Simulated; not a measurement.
Program: an electronic-structure code.

The input (input.yaml):

```yaml
crystal:
  periodic: [false, false, false]
  atoms:
    - { symbol: C, position_ang: [-0.618638, 0.608216, -2.041773] }
    - { symbol: C, position_ang: [0.013444, 0.437625, -1.01735] }
    - { symbol: "N", position_ang: [0.732211, 0.191851, 0.100044] }
    - { symbol: C, position_ang: [0.094773, -0.600216, 1.154692] }
    - { symbol: H, position_ang: [-1.165747, 0.767251, -2.947476] }
    - { symbol: H, position_ang: [1.213365, 1.017183, 0.452451] }
    - { symbol: H, position_ang: [0.832479, -0.794523, 1.947482] }
    - { symbol: H, position_ang: [-0.222761, -1.565815, 0.734605] }
    - { symbol: H, position_ang: [-0.790627, -0.107773, 1.600224] }
magnetization:
  spin_polarized: true
  initial_magnetization: 1
basis:
  gaussian: { orbitals: cc-pVDZ }
hamiltonian:
  xc: b3lyp
  dispersion: d4
neb:
  order_check: false
  images: 7
  f_tol: 0.2
  max_iterations: 8
  final_atoms:
    - { symbol: C, position_ang: [-0.70691208, 0.56839947, -1.94233157] }
    - { symbol: C, position_ang: [-0.11032124, 0.19694544, -0.96275045] }
    - { symbol: "N", position_ang: [0.59497995, -0.18831884, 0.17657058] }
    - { symbol: C, position_ang: [-0.39824039, -0.59543311, 1.38418009] }
    - { symbol: H, position_ang: [-1.26048217, 0.87662626, -2.80680197] }
    - { symbol: H, position_ang: [1.33086558, 0.52927345, 0.34631402] }
    - { symbol: H, position_ang: [0.36011074, -0.77864016, 2.18203274] }
    - { symbol: H, position_ang: [1.09708898, -1.05805746, -0.0323702] }
    - { symbol: H, position_ang: [-0.81859037, 0.40300395, 1.63805576] }
  initial_path:
    images:
      - { positions_ang: [[-0.618638, 0.608216, -2.041773], [0.013444, 0.437625, -1.01735], [0.732211, 0.191851, 0.100044], [0.094773, -0.600216, 1.154692], [-1.165747, 0.767251, -2.947476], [1.213365, 1.017183, 0.452451], [0.832479, -0.794523, 1.947482], [-0.222761, -1.565815, 0.734605], [-0.790627, -0.107773, 1.600224]] }
      - { positions_ang: [[-0.62744887, 0.58613578, -2.0307147], [-0.00841694, 0.40701342, -1.01821236], [0.71567956, 0.14752146, 0.11827716], [0.07102445, -0.59207733, 1.18265087], [-1.18541097, 0.7716257, -2.9387421], [1.22918893, 0.96276783, 0.46601274], [0.77924699, -0.80222254, 1.98640904], [-0.08999504, -1.48836425, 0.59677806], [-0.7953691, -0.03860107, 1.62044028]] }
      - { positions_ang: [[-0.63625975, 0.56405556, -2.0196564], [-0.03027789, 0.37640185, -1.01907472], [0.69914813, 0.10319192, 0.13651032], [0.04727589, -0.58393866, 1.21060974], [-1.20507495, 0.77600039, -2.93000819], [1.24501287, 0.90835266, 0.47957448], [0.72601499, -0.80992208, 2.02533609], [0.04277091, -1.41091351, 0.45895112], [-0.8001112, 0.03057086, 1.64065656]] }
      - { positions_ang: [[-0.64507062, 0.54197534, -2.0085981], [-0.05213883, 0.34579027, -1.01993707], [0.68261669, 0.05886238, 0.15474348], [0.02352734, -0.57579998, 1.23856861], [-1.22473892, 0.78037509, -2.92127429], [1.2608368, 0.85393749, 0.49313622], [0.67278298, -0.81762162, 2.06426313], [0.17553687, -1.33346276, 0.32112418], [-0.80485331, 0.09974279, 1.66087285]] }
      - { positions_ang: [[-0.6538815, 0.51989512, -1.9975398], [-0.07399978, 0.3151787, -1.02079943], [0.66608526, 0.01453285, 0.17297663], [-0.00022121, -0.56766131, 1.26652748], [-1.24440289, 0.78474979, -2.91254038], [1.27666074, 0.79952232, 0.50669796], [0.61955097, -0.82532117, 2.10319017], [0.30830282, -1.25601202, 0.18329724], [-0.80959541, 0.16891472, 1.68108913]] }
      - { positions_ang: [[-0.66713914, 0.53202121, -1.98373774], [-0.08308014, 0.28562038, -1.00628719], [0.64830893, -0.03618007, 0.17387512], [-0.09972601, -0.57460426, 1.29594063], [-1.24842271, 0.8077189, -2.88610578], [1.29021195, 0.7319601, 0.46660198], [0.55469091, -0.81365092, 2.12290081], [0.50549936, -1.20652338, 0.12938038], [-0.81184415, 0.22743703, 1.67033079]] }
      - { positions_ang: [[-0.68039679, 0.5441473, -1.96993569], [-0.09216051, 0.25606207, -0.99177494], [0.6305326, -0.086893, 0.17477361], [-0.1992308, -0.58154721, 1.32535379], [-1.25244253, 0.83068802, -2.85967118], [1.30376316, 0.66439789, 0.42650599], [0.48983086, -0.80198066, 2.14261146], [0.7026959, -1.15703474, 0.07546352], [-0.81409289, 0.28595934, 1.65957244]] }
      - { positions_ang: [[-0.69365443, 0.55627339, -1.95613363], [-0.10124087, 0.22650375, -0.97726269], [0.61275627, -0.13760592, 0.1756721], [-0.2987356, -0.58849016, 1.35476694], [-1.25646235, 0.85365714, -2.83323657], [1.31731437, 0.59683567, 0.38641001], [0.4249708, -0.79031041, 2.1623221], [0.89989244, -1.1075461, 0.02154666], [-0.81634163, 0.34448164, 1.6488141]] }
      - { positions_ang: [[-0.70691208, 0.56839947, -1.94233157], [-0.11032124, 0.19694544, -0.96275045], [0.59497995, -0.18831884, 0.17657058], [-0.39824039, -0.59543311, 1.38418009], [-1.26048217, 0.87662626, -2.80680197], [1.33086558, 0.52927345, 0.34631402], [0.36011074, -0.77864016, 2.18203274], [1.09708898, -1.05805746, -0.0323702], [-0.81859037, 0.40300395, 1.63805576]] }
```

Command:

```bash
$ dft run input.yaml --threads 1 --pin off --max-ram 2048MiB --backend cpu --events-out ev --progress --plain --runs-dir out
```

Q: What does the program answer?

A: The program refused the input.

```
Error: a molecule whose nuclei and cores have a total charge of 30 cannot have a net charge of 0 together with 1 unpaired electrons
```

Cost: the B3LYP-D4/cc-pVDZ path search behind this (9 atoms in its input) lasted 0.04 s of wall time on one thread of AMD EPYC 7R43 (Zen 3). The host was shared, and the program was a development build.
